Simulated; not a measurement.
# BH6N: reaction (ligand exchange), part 2 of 4

Aim: the minimum-energy path and barrier of the reaction (ligand exchange). The ends are relaxed first, then joined by a nudged elastic band. Meant to form: B1–N5, H8–H2; to break: B1–H2, H8–N5. The start is a guess near the saddle point, from which both ends are pulled out.

RKS PBE0-D4/def2-SVP. Earlier steps stand in the parts before.

### 4 Pulling towards end B

Springs on the bonds that form and break draw the guess towards this end; the thresholds are loose.

Input file input.yaml:

```yaml
crystal:
  periodic: [false, false, false]
  atoms:
    - { symbol: B, position_ang: [0.0, 0.0, 0.0] }
    - { symbol: H, position_ang: [0.0, 0.0, 1.54] }
    - { symbol: H, position_ang: [1.0305, 0.0, -0.595] }
    - { symbol: H, position_ang: [-1.0305, 0.0, -0.595] }
    - { symbol: "N", position_ang: [0.0773, -1.7539, 0.5833] }
    - { symbol: H, position_ang: [-0.441, -2.5119, 0.0539] }
    - { symbol: H, position_ang: [0.64, -2.0009, 1.4471] }
    - { symbol: H, position_ang: [0.0395, -0.8969, 1.5631] }
basis:
  gaussian: { orbitals: def2-SVP }
hamiltonian:
  xc: pbe0
  dispersion: d4
relax:
  f_tol: 0.15
  max_steps: 25
  restrain:
    - { distance: [0, 4], at: 1.55, k: 30.0 }
    - { distance: [7, 1], at: 0.66, k: 30.0 }
    - { distance: [0, 1], at: 2.39, k: 30.0 }
    - { distance: [7, 4], at: 2.26, k: 30.0 }
```

The run is started by

```sh
$ dft run input.yaml --threads 1 --pin off --max-ram 2048MiB --backend cpu --events-out ev --progress --plain --runs-dir out
```

Log:

```text
Warning: RAYON_NUM_THREADS=1 ignored (pool sized by the plan → 1); use --threads N
The last accepted step is kept in <dir> (removed where the run ends without a failure and the disk answers)
Engine: dft, aarch64-unknown-linux-gnu
Functional definition: PBE0
  parameter a = 0.25
  parameter kappa = 0.804
  parameter beta = 0.06672455060314922
  exchange = (1 - a)*pbe_x(kappa = kappa, mu = beta*pi^2/3) + a*exact_x
  correlation = pbe_c(beta = beta)
660 factors; integrals over basis functions are off by at most 3.9e-4 eV
mean field evaluation 1: about -2250.7185 eV, gradient 4.5e1 eV
mean field evaluation 2: about -2242.0298 eV, gradient 7.3e1 eV
mean field evaluation 4: about -2254.9508 eV, gradient 2.6e0 eV
mean field evaluation 8: about -2254.9753 eV, gradient 1.8e-2 eV
mean field -2254.97534846 eV, -82.8688155789 hartree, gradient 2.0e-5 eV, S^2 0.000000; 0 other end points of the search recorded, 0 dependent functions left out
the calculation of the forces begins
reference -2254.97537177 eV, -82.8688164354 hartree; 9, 9 occupied and 49, 49 virtual orbitals, 660 factors
relax step   1: F+E_penalty+E_count = -2255.03785150 eV  Δ(F+E_penalty+E_count) = +0.000e0 eV  max|allowed force component| = 4.479e0 eV/Å  E_restraint = 26.79627761 eV  max|allowed force component, restraints' pulls added| = 2.557e1 eV/Å  Δτ_max = 0.0000 Å  (23 SCF iters, accepted)
  distance B 0 - N 4 = 1.8500 Å
  distance H 7 - H 1 = 0.8981 Å
  distance B 0 - H 1 = 1.5400 Å
  distance H 7 - N 4 = 1.3023 Å
these checks for a lower state are left out or cut short: starts, cluster_reference, orbital_swaps, neighbouring_geometries, increment
660 factors; integrals over basis functions are off by at most 8.7e-4 eV
mean field evaluation 16: about -2255.5477 eV, gradient 2.0e0 eV
mean field -2255.57403964 eV, -82.8908170739 hartree, gradient 7.4e-6 eV, S^2 0.000000; 0 other end points of the search recorded, 0 dependent functions left out
the calculation of the forces begins
reference -2255.57406292 eV, -82.8908179292 hartree; 9, 9 occupied and 49, 49 virtual orbitals, 660 factors
relax step   2: F+E_penalty+E_count = -2255.63498780 eV  Δ(F+E_penalty+E_count) = -5.971e-1 eV  max|allowed force component| = 6.387e0 eV/Å  E_restraint = 11.59995702 eV  max|allowed force component, restraints' pulls added| = 1.665e1 eV/Å  Δτ_max = 0.1938 Å  (32 SCF iters, accepted)
  distance B 0 - N 4 = 1.7601 Å
  distance H 7 - H 1 = 0.7791 Å
  distance B 0 - H 1 = 1.8548 Å
  distance H 7 - N 4 = 1.6054 Å
these checks for a lower state are left out or cut short: starts, cluster_reference, orbital_swaps, neighbouring_geometries, increment
660 factors; integrals over basis functions are off by at most 6.1e-4 eV
mean field -2256.80180294 eV, -82.9359365429 hartree, gradient 7.0e-5 eV, S^2 0.000000; 0 other end points of the search recorded, 0 dependent functions left out
the calculation of the forces begins
reference -2256.80182550 eV, -82.9359373719 hartree; 9, 9 occupied and 49, 49 virtual orbitals, 660 factors
relax step   3: F+E_penalty+E_count = -2256.86244951 eV  Δ(F+E_penalty+E_count) = -1.227e0 eV  max|allowed force component| = 5.780e0 eV/Å  E_restraint = 3.11714050 eV  max|allowed force component, restraints' pulls added| = 9.538e0 eV/Å  Δτ_max = 0.1950 Å  (27 SCF iters, accepted)
  distance B 0 - N 4 = 1.6352 Å
  distance H 7 - H 1 = 0.6947 Å
  distance B 0 - H 1 = 2.1235 Å
  distance H 7 - N 4 = 1.9018 Å
these checks for a lower state are left out or cut short: starts, cluster_reference, orbital_swaps, neighbouring_geometries, increment
660 factors; integrals over basis functions are off by at most 3.8e-4 eV
mean field evaluation 32: about -2258.0635 eV, gradient 3.5e-3 eV
mean field -2258.06345439 eV, -82.9823013784 hartree, gradient 1.2e-5 eV, S^2 0.000000; 0 other end points of the search recorded, 0 dependent functions left out
the calculation of the forces begins
reference -2258.06347734 eV, -82.9823022220 hartree; 9, 9 occupied and 49, 49 virtual orbitals, 660 factors
relax step   4: F+E_penalty+E_count = -2258.12384433 eV  Δ(F+E_penalty+E_count) = -1.261e0 eV  max|allowed force component| = 3.414e0 eV/Å  E_restraint = 0.19214826 eV  max|allowed force component, restraints' pulls added| = 2.749e0 eV/Å  Δτ_max = 0.1948 Å  (25 SCF iters, accepted)
  distance B 0 - N 4 = 1.4987 Å
  distance H 7 - H 1 = 0.6884 Å
  distance B 0 - H 1 = 2.3662 Å
  distance H 7 - N 4 = 2.1662 Å
these checks for a lower state are left out or cut short: starts, cluster_reference, orbital_swaps, neighbouring_geometries, increment
660 factors; integrals over basis functions are off by at most 3.5e-4 eV
mean field -2258.54942813 eV, -83.0001605840 hartree, gradient 1.5e-5 eV, S^2 0.000000; 0 other end points of the search recorded, 0 dependent functions left out
the calculation of the forces begins
reference -2258.54945069 eV, -83.0001614131 hartree; 9, 9 occupied and 49, 49 virtual orbitals, 660 factors
relax step   5: F+E_penalty+E_count = -2258.60953903 eV  Δ(F+E_penalty+E_count) = -4.857e-1 eV  max|allowed force component| = 3.317e0 eV/Å  E_restraint = 0.12627024 eV  max|allowed force component, restraints' pulls added| = 2.082e0 eV/Å  Δτ_max = 0.1944 Å  (26 SCF iters, accepted)
  distance B 0 - N 4 = 1.4808 Å
  distance H 7 - H 1 = 0.7082 Å
  distance B 0 - H 1 = 2.4156 Å
  distance H 7 - N 4 = 2.2856 Å
these checks for a lower state are left out or cut short: starts, cluster_reference, orbital_swaps, neighbouring_geometries, increment
660 factors; integrals over basis functions are off by at most 4.0e-4 eV
mean field -2258.91874549 eV, -83.0137327466 hartree, gradient 6.0e-6 eV, S^2 0.000000; 0 other end points of the search recorded, 0 dependent functions left out
the calculation of the forces begins
reference -2258.91876796 eV, -83.0137335724 hartree; 9, 9 occupied and 49, 49 virtual orbitals, 660 factors
relax step   6: F+E_penalty+E_count = -2258.97886275 eV  Δ(F+E_penalty+E_count) = -3.693e-1 eV  max|allowed force component| = 2.006e0 eV/Å  E_restraint = 0.16439451 eV  max|allowed force component, restraints' pulls added| = 1.128e0 eV/Å  Δτ_max = 0.1925 Å  (25 SCF iters, accepted)
  distance B 0 - N 4 = 1.4713 Å
  distance H 7 - H 1 = 0.7176 Å
  distance B 0 - H 1 = 2.4119 Å
  distance H 7 - N 4 = 2.2912 Å
these checks for a lower state are left out or cut short: starts, cluster_reference, orbital_swaps, neighbouring_geometries, increment
660 factors; integrals over basis functions are off by at most 4.1e-4 eV
mean field -2259.05653684 eV, -83.0187964853 hartree, gradient 2.5e-5 eV, S^2 0.000000; 0 other end points of the search recorded, 0 dependent functions left out
the calculation of the forces begins
reference -2259.05655894 eV, -83.0187972977 hartree; 9, 9 occupied and 49, 49 virtual orbitals, 660 factors
relax step   7: F+E_penalty+E_count = -2259.11668813 eV  Δ(F+E_penalty+E_count) = -1.378e-1 eV  max|allowed force component| = 2.388e0 eV/Å  E_restraint = 0.19278712 eV  max|allowed force component, restraints' pulls added| = 7.637e-1 eV/Å  Δτ_max = 0.1997 Å  (24 SCF iters, accepted)
  distance B 0 - N 4 = 1.4542 Å
  distance H 7 - H 1 = 0.7164 Å
  distance B 0 - H 1 = 2.4042 Å
  distance H 7 - N 4 = 2.2771 Å
these checks for a lower state are left out or cut short: starts, cluster_reference, orbital_swaps, neighbouring_geometries, increment
660 factors; integrals over basis functions are off by at most 3.7e-4 eV
mean field -2259.07384495 eV, -83.0194325466 hartree, gradient 1.2e-5 eV, S^2 0.000000; 0 other end points of the search recorded, 0 dependent functions left out
the calculation of the forces begins
reference -2259.07386720 eV, -83.0194333643 hartree; 9, 9 occupied and 49, 49 virtual orbitals, 660 factors
relax step   8: F+E_penalty+E_count = -2259.13362778 eV  Δ(F+E_penalty+E_count) = -1.694e-2 eV  max|allowed force component| = 2.561e0 eV/Å  E_restraint = 0.15789658 eV  max|allowed force component, restraints' pulls added| = 3.519e-1 eV/Å  Δτ_max = 0.1800 Å  (25 SCF iters, accepted)
  distance B 0 - N 4 = 1.4670 Å
  distance H 7 - H 1 = 0.7177 Å
  distance B 0 - H 1 = 2.4027 Å
  distance H 7 - N 4 = 2.2721 Å
these checks for a lower state are left out or cut short: starts, cluster_reference, orbital_swaps, neighbouring_geometries, increment
660 factors; integrals over basis functions are off by at most 3.9e-4 eV
mean field evaluation 64: about -2258.8886 eV, gradient 7.5e0 eV
mean field -2259.09618778 eV, -83.0202536304 hartree, gradient 1.4e-5 eV, S^2 0.000000; 0 other end points of the search recorded, 0 dependent functions left out
the calculation of the forces begins
reference -2259.09621010 eV, -83.0202544507 hartree; 9, 9 occupied and 49, 49 virtual orbitals, 660 factors
relax step   9: F+E_penalty+E_count = -2259.15598259 eV  Δ(F+E_penalty+E_count) = -2.235e-2 eV  max|allowed force component| = 2.551e0 eV/Å  E_restraint = 0.16057690 eV  max|allowed force component, restraints' pulls added| = 8.234e-1 eV/Å  Δτ_max = 0.1938 Å  (24 SCF iters, accepted)
  distance B 0 - N 4 = 1.4651 Å
  distance H 7 - H 1 = 0.7168 Å
  distance B 0 - H 1 = 2.4017 Å
  distance H 7 - N 4 = 2.2714 Å
these checks for a lower state are left out or cut short: starts, cluster_reference, orbital_swaps, neighbouring_geometries, increment
660 factors; integrals over basis functions are off by at most 3.8e-4 eV
mean field -2259.08286417 eV, -83.0197639971 hartree, gradient 4.0e-5 eV, S^2 0.000000; 0 other end points of the search recorded, 0 dependent functions left out
the calculation of the forces begins
reference -2259.08288660 eV, -83.0197648211 hartree; 9, 9 occupied and 49, 49 virtual orbitals, 660 factors
relax step  10: F+E_penalty+E_count = -2259.14273880 eV  Δ(F+E_penalty+E_count) = +1.324e-2 eV  max|allowed force component| = 2.260e0 eV/Å  E_restraint = 0.17602548 eV  max|allowed force component, restraints' pulls added| = 8.651e-1 eV/Å  Δτ_max = 0.0792 Å  (22 SCF iters, rejected (line search))
  distance B 0 - N 4 = 1.4576 Å
  distance H 7 - H 1 = 0.7118 Å
  distance B 0 - H 1 = 2.4030 Å
  distance H 7 - N 4 = 2.2788 Å
these checks for a lower state are left out or cut short: starts, cluster_reference, orbital_swaps, neighbouring_geometries, increment
660 factors; integrals over basis functions are off by at most 3.8e-4 eV
mean field -2259.12094374 eV, -83.0211633954 hartree, gradient 3.7e-5 eV, S^2 0.000000; 0 other end points of the search recorded, 0 dependent functions left out
the calculation of the forces begins
reference -2259.12096593 eV, -83.0211642109 hartree; 9, 9 occupied and 49, 49 virtual orbitals, 660 factors
relax step  11: F+E_penalty+E_count = -2259.18073807 eV  Δ(F+E_penalty+E_count) = -2.476e-2 eV  max|allowed force component| = 2.538e0 eV/Å  E_restraint = 0.16672902 eV  max|allowed force component, restraints' pulls added| = 1.025e-1 eV/Å  Δτ_max = 0.0386 Å  (22 SCF iters, accepted)
  distance B 0 - N 4 = 1.4648 Å
  distance H 7 - H 1 = 0.7199 Å
  distance B 0 - H 1 = 2.3992 Å
  distance H 7 - N 4 = 2.2731 Å
660 factors; integrals over basis functions are off by at most 3.8e-4 eV
mean field -2259.12094374 eV, -83.0211633954 hartree, gradient 3.7e-5 eV, S^2 0.000000; 1 other end points of the search recorded, 0 dependent functions left out
the calculation of the forces begins
reference -2259.12096593 eV, -83.0211642109 hartree; 9, 9 occupied and 49, 49 virtual orbitals, 660 factors
Total energy: -2259.18076025 eV, -83.0233616116 hartree
Atom 0 at     0.090389    -0.522403    -0.205180 Å, force     0.078349    -2.537826     0.579813 eV/Å
Atom 1 at    -0.178087     0.399339     1.993572 Å, force    -0.080601     1.826781     0.526657 eV/Å
Atom 2 at     1.121639     0.102990    -0.256326 Å, force     0.006648    -0.012208    -0.008512 eV/Å
Atom 3 at    -0.963800    -0.081812    -0.599749 Å, force     0.012764     0.018275     0.063713 eV/Å
Atom 4 at     0.127368    -1.902757     0.283464 Å, force    -0.102621     2.078621    -1.141186 eV/Å
Atom 5 at    -0.695266    -2.493078     0.324075 Å, force     0.102478     0.061631    -0.021035 eV/Å
Atom 6 at     0.981973    -2.354446     0.578120 Å, force     0.007184    -0.017970     0.017239 eV/Å
Atom 7 at    -0.168416    -0.311433     1.879425 Å, force    -0.024201    -1.417304    -0.016688 eV/Å
Dipole moment:     0.007945    -0.362765     0.143510 e Å
```

Run time: 16 s. Hardware: 1 thread of Arm Neoverse V1, shared host; peak memory 0.11 GiB.

Relaxation path:

| step | energy from step 1 (eV) | largest force component (eV/Å) |
| --- | --- | --- |
| 1 | 0.0000 | 4.4795 |
| 2 | -0.5971 | 6.3872 |
| 3 | -1.8246 | 5.7800 |
| 4 | -3.0860 | 3.4138 |
| 5 | -3.5717 | 3.3165 |
| 6 | -3.9410 | 2.0061 |
| 7 | -4.0788 | 2.3882 |
| 8 | -4.0958 | 2.5608 |
| 9 | -4.1181 | 2.5513 |
| 10x | -4.1049 | 2.2603 |
| 11 | -4.1429 | 2.5378 |

Step 1 is the start. 1 step was tried and not accepted (10; marked x where the table lists them). Energies and forces in the table leave out the springs, which the log lists apart; the run stops on the force with the springs' pull added.

After: Bond lengths: B1–H3 1.207 Å, B1–H4 1.209 Å, B1–N5 1.465 Å, N5–H6 1.013 Å, N5–H7 1.011 Å, H2–H8 0.720 Å. Angles: H3–B1–H4 122.8°, H3–B1–N5 118.7°, H4–B1–N5 118.3°, B1–N5–H6 122.8°, B1–N5–H7 122.7°, H6–N5–H7 114.5°.

### 5 End point B

It starts where the restrained run ended.

Input file input.yaml:

```yaml
crystal:
  periodic: [false, false, false]
  atoms:
    - { symbol: B, position_ang: [0.090389, -0.522403, -0.20518] }
    - { symbol: H, position_ang: [-0.178087, 0.399339, 1.993572] }
    - { symbol: H, position_ang: [1.121639, 0.10299, -0.256326] }
    - { symbol: H, position_ang: [-0.9638, -0.081812, -0.599749] }
    - { symbol: "N", position_ang: [0.127368, -1.902757, 0.283464] }
    - { symbol: H, position_ang: [-0.695266, -2.493078, 0.324075] }
    - { symbol: H, position_ang: [0.981973, -2.354446, 0.57812] }
    - { symbol: H, position_ang: [-0.168416, -0.311433, 1.879425] }
basis:
  gaussian: { orbitals: def2-SVP }
hamiltonian:
  xc: pbe0
  dispersion: d4
relax:
  f_tol: 0.03
  max_steps: 50
output:
  orbitals: {}
```

The run is started by

```sh
$ dft run input.yaml --threads 1 --pin off --max-ram 2048MiB --backend cpu --events-out ev --progress --plain --runs-dir out
```

Log, shortened:

```text
Warning: RAYON_NUM_THREADS=1 ignored (pool sized by the plan → 1); use --threads N
[...]
[... 1 set-up line as earlier in the session ...]
[...]
649 factors; integrals over basis functions are off by at most 3.5e-4 eV
[...]
mean field -2259.12094740 eV, -83.0211635297 hartree, gradient 1.2e-5 eV, S^2 0.000000; 0 other end points of the search recorded, 0 dependent functions left out
[...]
reference -2259.12096987 eV, -83.0211643554 hartree; 9, 9 occupied and 49, 49 virtual orbitals, 649 factors
[...]
relax step  10: F+E_penalty+E_count = -2259.53615732 eV  Δ(F+E_penalty+E_count) = -2.534e-3 eV  max|allowed force component| = 1.392e-1 eV/Å  Δτ_max = 0.0975 Å  (21 SCF iters, accepted)
[...]
relax step  12: F+E_penalty+E_count = -2259.53836647 eV  Δ(F+E_penalty+E_count) = -1.991e-3 eV  max|allowed force component| = 3.418e-1 eV/Å  Δτ_max = 0.0535 Å  (22 SCF iters, accepted)
[...]
relax step  13: F+E_penalty+E_count = -2259.54426787 eV  Δ(F+E_penalty+E_count) = -5.901e-3 eV  max|allowed force component| = 6.679e-2 eV/Å  Δτ_max = 0.0705 Å  (22 SCF iters, accepted)
[...]
```

(Part 2 of 4 ends here.)
